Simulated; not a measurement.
Born–Oppenheimer molecular dynamics of BH3NS (6 atoms, charge -1, multiplicity 1). It starts from a relaxed structure.

These are results of RKS PBE0-D4/def2-SVP, not measurements.

```yaml
ensemble: NVE (velocity Verlet)
time_step: 1 fs
steps_asked: 240
starting_velocities_drawn_for: 500 K
seed: 345864
```

First frame:

```xyz
6
Properties=species:S:1:pos:R:3
N -0.614 -0.189 -1.216
B 0.379 -0.442 -0.333
S 0.651 0.282 1.447
H -1.295 0.484 -0.850
H 1.317 -1.219 -0.546
H -0.438 1.084 1.499
```

Q: What does the run give?

A: All steps were run.

```json
{"steps done": "240", "time covered": "240 fs", "mean temperature over the second half": "243 K", "spread of the potential energy over the second half": "6.5 meV per atom", "mean potential energy of the second half above the start": "22.4 meV per atom"}
```

The conserved energy stayed within 0.35 meV per atom of its start (net change 0.15 meV per atom), so the integration is sound. The temperature averaged 0.49 of the 500 K drawn at the start: a run that starts near a minimum puts about half its kinetic energy into the potential. A run of 0.24 ps of so small a system gives no equilibrium averages. Limits of this set-up: an anion without diffuse functions, the dipole of an ion depends on the origin.

Q: What happens to the structure?

A: The same pairs are bonded in the first frame and the last. Pairs count as bonded within 1.25 times the sum of covalent radii (0.12 Å more for H–H). The details hang on the random start.

Q: How do temperature and energy run in time?

A: 
| time (fs) | T (K) | potential energy less start (eV) | conserved less start (meV/atom) |
| --- | --- | --- | --- |
| 0.0 | 500 | 0.000 | 0.00 |
| 8.0 | 248 | 0.132 | 0.18 |
| 16.0 | 199 | 0.157 | 0.17 |
| 24.0 | 133 | 0.191 | 0.19 |
| 32.0 | 264 | 0.124 | 0.24 |
| 40.0 | 228 | 0.143 | 0.33 |
| 48.0 | 232 | 0.140 | 0.18 |
| 56.0 | 263 | 0.123 | 0.07 |
| 64.0 | 320 | 0.094 | 0.15 |
| 72.0 | 309 | 0.100 | 0.17 |
| 80.0 | 71 | 0.223 | 0.27 |
| 88.0 | 230 | 0.141 | 0.28 |
| 96.0 | 373 | 0.067 | 0.21 |
| 104.0 | 385 | 0.060 | 0.06 |
| 112.0 | 162 | 0.176 | 0.18 |
| 120.0 | 179 | 0.167 | 0.19 |
| 128.0 | 158 | 0.178 | 0.18 |
| 136.0 | 220 | 0.146 | 0.25 |
| 144.0 | 247 | 0.132 | 0.27 |
| 152.0 | 281 | 0.114 | 0.11 |
| 160.0 | 394 | 0.055 | 0.02 |
| 168.0 | 284 | 0.113 | 0.23 |
| 176.0 | 190 | 0.161 | 0.20 |
| 184.0 | 100 | 0.208 | 0.20 |
| 192.0 | 235 | 0.139 | 0.25 |
| 200.0 | 350 | 0.079 | 0.22 |
| 208.0 | 337 | 0.085 | 0.05 |
| 216.0 | 247 | 0.132 | 0.08 |
| 224.0 | 198 | 0.158 | 0.28 |
| 232.0 | 214 | 0.149 | 0.20 |
| 240.0 | 245 | 0.133 | 0.15 |

The run took 4.5 min on 1 thread of Arm Neoverse V2, on a shared host, peak memory 0.11 GiB.
